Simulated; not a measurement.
## Relaxing CsSrF₃

Level of theory: DFT PBE, scalar-relativistic, plane waves, PAW. Cutoff 420 eV, Γ-centred k mesh, Gaussian smearing, no spin polarisation in the final step.

The start puts CsSrF₃ on the hexagonal perovskite (2H) structure type (P6_3/mmc, No. 194), with Sr in place of Ba, Cs in place of Ni, F in place of O, at a guessed volume.

```yaml
crystal:
  lattice:
    - [6.65536, 0.00000, 0.00000]
    - [-3.32768, 5.76371, 0.00000]
    - [0.00000, 0.00000, 5.68602]
  atoms:
    - { symbol: Cs, position: [0.00000, 0.00000, 0.50000] }
    - { symbol: Cs, position: [0.00000, 0.00000, 0.00000] }
    - { symbol: Sr, position: [0.33333, 0.66667, 0.75000] }
    - { symbol: Sr, position: [0.66667, 0.33333, 0.25000] }
    - { symbol: F, position: [0.14600, 0.29200, 0.25000] }
    - { symbol: F, position: [0.85400, 0.14600, 0.75000] }
    - { symbol: F, position: [0.85400, 0.70800, 0.75000] }
    - { symbol: F, position: [0.14600, 0.85400, 0.25000] }
    - { symbol: F, position: [0.70800, 0.85400, 0.25000] }
    - { symbol: F, position: [0.29200, 0.14600, 0.75000] }
```

Cell and atoms relax at zero pressure; the relaxation can't lower the symmetry of the start. After a coarse first stage the cell is made exact in the group found at 0.06 Å.

Energies over the elements count from the elements' standard structures at the same level (F₂ as a molecule), with no empirical corrections.

Task: Which crystal results?

Result: It keeps P6_3/mmc (No. 194), but not the shape of the type it started on. Conventional cell: a = 5.272 Å, c = 9.710 Å. Around Cs lie 6 F at 2.87 Å; Sr is coordinated by 6 F at 2.64 Å; F is coordinated by 4 F at 2.62–2.65 Å, 2 Sr at 2.64 Å and 2 Cs at 2.87 Å.

Space group P6_3/mmc (No. 194). a = 5.272 Å, b = 5.272 Å, c = 9.710 Å, α = 90.00°, β = 90.00°, γ = 120.00°
```json
{"atom": "Cs", "site": "2a", "symmetry": "-3m.", "x": "0.0000", "y": "0.0000", "z": "0.5000"}
{"atom": "Sr", "site": "2d", "symmetry": "-6m2", "x": "0.3333", "y": "0.6667", "z": "0.7500"}
{"atom": "F", "site": "6h", "symmetry": "mm2", "x": "0.1678", "y": "0.3356", "z": "0.2500"}
```

Task: What are its volume, energy, density and gap?

Result: The volume per atom is 23.37 Å³ and the density is 3.94 g/cm³. The energy over the elements is -2.685 eV/atom and the gap on the 6×6×4 mesh is 1.65 eV.

The final run used a 6×6×4 mesh on its 10-atom cell and 0.02 eV smearing. Symmetry constrained the relaxation, so the result can be a saddle point.

Cost: 4 runs of about 5.5 core-minutes in all, on Arm Neoverse V2 (shared hosts).